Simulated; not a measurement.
C$_{4}$H$_{4}$O$_{2}$ (`C=C1CC(=O)O1`), one more setting.

```yaml
crystal:
  periodic: [false, false, false]
  atoms:
    - {symbol: C, position_ang: [-0.423361, -1.698887, 0.330920]}
    - {symbol: C, position_ang: [-0.251707, -0.429088, 0.037286]}
    - {symbol: C, position_ang: [0.810525, 0.627708, 0.086283]}
    - {symbol: C, position_ang: [-0.293490, 1.489738, -0.502449]}
    - {symbol: O, position_ang: [-0.471458, 2.597752, -0.863058]}
    - {symbol: O, position_ang: [-1.202140, 0.444384, -0.505195]}
    - {symbol: H, position_ang: [0.393647, -2.270118, 0.748593]}
    - {symbol: H, position_ang: [-1.373876, -2.186984, 0.161998]}
    - {symbol: H, position_ang: [1.143206, 0.938737, 1.076719]}
    - {symbol: H, position_ang: [1.668654, 0.486770, -0.571085]}
basis:
  gaussian: {orbitals: aug-cc-pVDZ}
hamiltonian: {xc: {name: B3LYP}}
output: {forces: true}
```

```sh
$ dft run in.yaml --threads 4 --pin off --events-out ev --progress --plain --max-ram 10444MiB
```

Shortened log:

```
Functional definition: B3LYP
1502 factors; their error is unknown
mean field evaluation 1: about -8297.4074 eV, gradient 6.7e1 eV
mean field evaluation 2: about -8293.3405 eV, gradient 8.1e1 eV
mean field evaluation 4: about -8307.0706 eV, gradient 4.4e0 eV
mean field evaluation 8: about -8307.1062 eV, gradient 1.5e-1 eV
mean field evaluation 16: about -8307.0976 eV, gradient 4.5e-4 eV
mean field -8307.09757156 eV, -305.2802050019 hartree, gradient 2.5e-5 eV, S^2 0.000000; 0 other end points of the search recorded, 0 dependent functions left out
reference -8307.09792276 eV, -305.2802179083 hartree; 22, 22 occupied and 152, 152 virtual orbitals, 1502 factors
Total energy: -8307.09792276 eV, -305.2802179083 hartree
Atom 0 at    -0.423361    -1.698887     0.330920 Å, force    -0.088883    -0.458594     0.099002 eV/Å
Atom 1 at    -0.251707    -0.429088     0.037286 Å, force     0.220689    -0.024066     0.079138 eV/Å
Atom 2 at     0.810525     0.627708     0.086283 Å, force     0.224550     0.031577     0.059854 eV/Å
Atom 3 at    -0.293490     1.489738    -0.502449 Å, force     0.277270    -0.295902     0.173357 eV/Å
Atom 4 at    -0.471458     2.597752    -0.863058 Å, force    -0.168116     1.074591    -0.349331 eV/Å
Atom 5 at    -1.202140     0.444384    -0.505195 Å, force    -0.694472    -0.090604    -0.198789 eV/Å
Atom 6 at     0.393647    -2.270118     0.748593 Å, force     0.166705    -0.145748     0.092189 eV/Å
Atom 7 at    -1.373876    -2.186984     0.161998 Å, force    -0.194632    -0.131632    -0.026515 eV/Å
Atom 8 at     1.143206     0.938737     1.076719 Å, force     0.077229     0.064012     0.194480 eV/Å
Atom 9 at     1.668654     0.486770    -0.571085 Å, force     0.179661    -0.023636    -0.123385 eV/Å
Dipole moment:     0.463073    -0.509708     0.287597 e Å
```

Hardware: 4 threads of an Arm Neoverse V1 on a shared host. Wall time 3.8 s, peak host memory 0.45 GiB.
